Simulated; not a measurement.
Born–Oppenheimer molecular dynamics of C₅H₉N (15 atoms, charge 0, multiplicity 1). It goes on from the last frame of an earlier run, with new velocities.

The calculation used RKS PBE0-D4/STO-3G.

```
ensemble        : NVT, Nosé–Hoover chain
time step       : 0.5 fs
steps asked     : 296
set temperature : 700 K
thermostat      : time constant 100 fs, chain length 5
seed            : 772220
```

Frames 1 fs apart, positions in Å.

Velocities at 90.0 fs (Å/ps):

```
C 14.66 3.55 -7.59
C -9.57 -2.08 3.36
N -5.64 -0.24 -4.19
C -8.33 -3.89 10.56
C 1.83 3.21 6.22
C 1.93 9.67 0.18
H -12.22 -41.26 13.68
H 14.11 16.40 -26.57
H 16.13 6.45 4.30
H -3.14 11.97 -38.66
H 15.07 4.91 -6.75
H 19.50 -9.58 4.54
H 17.29 -73.86 -29.66
H 1.16 12.08 -0.59
H 4.16 -48.54 -13.82
```

```xyz
15
Properties=species:S:1:pos:R:3 time_fs=90.0 energy_less_start_eV=-0.019 T=771
C -1.947 -1.296 1.039
C -0.938 -1.020 0.485
N 0.070 -0.502 -0.285
C 0.873 -1.283 -1.296
C 0.717 0.802 0.017
C -0.424 1.807 0.446
H -2.825 -1.750 1.557
H 0.263 -1.921 -1.893
H 1.808 -1.835 -0.928
H 1.292 -0.498 -1.960
H 1.228 1.029 -0.935
H 1.478 0.702 0.922
H -1.206 1.208 0.956
H 0.041 2.433 1.197
H -0.754 2.383 -0.437
15
Properties=species:S:1:pos:R:3 time_fs=91.0 energy_less_start_eV=0.287 T=595
C -1.935 -1.293 1.032
C -0.946 -1.021 0.487
N 0.065 -0.503 -0.289
C 0.865 -1.287 -1.285
C 0.719 0.805 0.024
C -0.422 1.816 0.446
H -2.829 -1.786 1.567
H 0.272 -1.911 -1.923
H 1.816 -1.826 -0.924
H 1.287 -0.489 -1.998
H 1.243 1.038 -0.939
H 1.491 0.693 0.916
H -1.188 1.138 0.923
H 0.041 2.450 1.197
H -0.752 2.335 -0.449
15
Properties=species:S:1:pos:R:3 time_fs=92.0 energy_less_start_eV=0.444 T=504
C -1.928 -1.293 1.030
C -0.950 -1.021 0.486
N 0.061 -0.504 -0.294
C 0.860 -1.288 -1.275
C 0.721 0.808 0.033
C -0.418 1.824 0.446
H -2.812 -1.807 1.565
H 0.273 -1.911 -1.954
H 1.808 -1.814 -0.918
H 1.276 -0.491 -2.027
H 1.258 1.051 -0.933
H 1.491 0.687 0.891
H -1.167 1.081 0.885
H 0.037 2.474 1.199
H -0.755 2.290 -0.460
15
Properties=species:S:1:pos:R:3 time_fs=93.0 energy_less_start_eV=0.344 T=563
C -1.929 -1.297 1.031
C -0.948 -1.019 0.482
N 0.058 -0.505 -0.300
C 0.855 -1.288 -1.266
C 0.723 0.810 0.042
C -0.413 1.828 0.448
H -2.774 -1.813 1.552
H 0.268 -1.920 -1.980
H 1.787 -1.799 -0.911
H 1.258 -0.507 -2.041
H 1.269 1.067 -0.916
H 1.481 0.683 0.853
H -1.141 1.042 0.843
H 0.027 2.504 1.200
H -0.766 2.253 -0.474
15
Properties=species:S:1:pos:R:3 time_fs=94.0 energy_less_start_eV=0.244 T=621
C -1.935 -1.304 1.036
C -0.941 -1.016 0.475
N 0.055 -0.506 -0.306
C 0.852 -1.287 -1.259
C 0.725 0.813 0.051
C -0.408 1.830 0.449
H -2.724 -1.809 1.533
H 0.263 -1.931 -1.993
H 1.758 -1.785 -0.901
H 1.235 -0.534 -2.039
H 1.276 1.086 -0.888
H 1.469 0.680 0.813
H -1.112 1.026 0.801
H 0.009 2.535 1.199
H -0.782 2.225 -0.492
15
Properties=species:S:1:pos:R:3 time_fs=95.0 energy_less_start_eV=0.387 T=541
C -1.944 -1.311 1.041
C -0.932 -1.011 0.466
N 0.053 -0.506 -0.312
C 0.848 -1.286 -1.256
C 0.726 0.816 0.058
C -0.401 1.830 0.451
H -2.679 -1.804 1.519
H 0.260 -1.942 -1.989
H 1.728 -1.777 -0.884
H 1.210 -0.568 -2.023
H 1.278 1.106 -0.854
H 1.464 0.675 0.785
H -1.087 1.029 0.766
H -0.019 2.566 1.193
H -0.801 2.205 -0.508
15
Properties=species:S:1:pos:R:3 time_fs=96.0 energy_less_start_eV=0.516 T=469
C -1.951 -1.319 1.046
C -0.923 -1.007 0.457
N 0.052 -0.506 -0.318
C 0.844 -1.284 -1.255
C 0.726 0.818 0.063
C -0.393 1.828 0.452
H -2.662 -1.812 1.525
H 0.260 -1.952 -1.965
H 1.706 -1.778 -0.860
H 1.187 -0.599 -2.002
H 1.279 1.127 -0.819
H 1.475 0.666 0.779
H -1.070 1.046 0.743
H -0.055 2.594 1.182
H -0.819 2.192 -0.518
15
Properties=species:S:1:pos:R:3 time_fs=97.0 energy_less_start_eV=0.360 T=561
C -1.953 -1.324 1.048
C -0.916 -1.003 0.449
N 0.052 -0.504 -0.324
C 0.838 -1.282 -1.257
C 0.724 0.821 0.067
C -0.384 1.825 0.451
H -2.678 -1.841 1.555
H 0.261 -1.961 -1.924
H 1.693 -1.788 -0.828
H 1.175 -0.618 -1.986
H 1.281 1.151 -0.791
H 1.500 0.652 0.796
H -1.070 1.070 0.737
H -0.097 2.616 1.167
H -0.832 2.184 -0.517
15
Properties=species:S:1:pos:R:3 time_fs=98.0 energy_less_start_eV=0.165 T=678
C -1.952 -1.329 1.048
C -0.912 -1.000 0.443
N 0.054 -0.500 -0.331
C 0.831 -1.282 -1.259
C 0.722 0.823 0.070
C -0.374 1.822 0.449
H -2.713 -1.879 1.600
H 0.260 -1.974 -1.872
H 1.685 -1.805 -0.791
H 1.176 -0.618 -1.985
H 1.286 1.178 -0.775
H 1.529 0.637 0.826
H -1.089 1.095 0.750
H -0.144 2.635 1.150
H -0.839 2.180 -0.506
15
Properties=species:S:1:pos:R:3 time_fs=99.0 energy_less_start_eV=0.129 T=702
C -1.948 -1.333 1.045
C -0.913 -0.999 0.440
N 0.056 -0.495 -0.337
C 0.824 -1.284 -1.261
C 0.720 0.825 0.073
C -0.365 1.818 0.444
H -2.745 -1.912 1.645
H 0.251 -1.994 -1.815
H 1.677 -1.822 -0.756
H 1.192 -0.599 -1.999
H 1.295 1.206 -0.772
H 1.549 0.623 0.860
H -1.124 1.120 0.781
H -0.190 2.649 1.132
H -0.839 2.180 -0.487
15
Properties=species:S:1:pos:R:3 time_fs=100.0 energy_less_start_eV=0.209 T=659
C -1.943 -1.337 1.042
C -0.917 -1.000 0.438
N 0.059 -0.487 -0.343
C 0.819 -1.286 -1.263
C 0.721 0.825 0.077
C -0.357 1.815 0.440
H -2.758 -1.930 1.678
H 0.231 -2.026 -1.760
H 1.665 -1.836 -0.725
H 1.217 -0.574 -2.021
H 1.305 1.232 -0.776
H 1.554 0.612 0.887
H -1.167 1.149 0.824
H -0.231 2.662 1.115
H -0.832 2.184 -0.466
15
Properties=species:S:1:pos:R:3 time_fs=101.0 energy_less_start_eV=0.256 T=635
C -1.938 -1.343 1.040
C -0.924 -1.001 0.439
N 0.062 -0.478 -0.349
C 0.816 -1.289 -1.264
C 0.723 0.825 0.082
C -0.352 1.810 0.435
H -2.745 -1.928 1.692
H 0.201 -2.066 -1.711
H 1.647 -1.844 -0.703
H 1.244 -0.555 -2.041
H 1.312 1.254 -0.781
H 1.539 0.606 0.903
H -1.208 1.186 0.873
H -0.265 2.672 1.101
H -0.823 2.193 -0.451
```

Of the whole run (148 fs, mean temperature of the second half 670 K): The conserved energy stayed within 0.65 meV per atom of its start (net change 0.31 meV per atom), so the integration is sound. A run of 0.15 ps of so small a system gives no equilibrium averages. Limits of this set-up: minimal basis.

The run took 15 min on 1 thread of Intel(R) Xeon(R) Platinum 8259CL CPU @ 2.50GHz (Skylake/Cascade Lake) (shared host), peak memory 0.12 GiB.
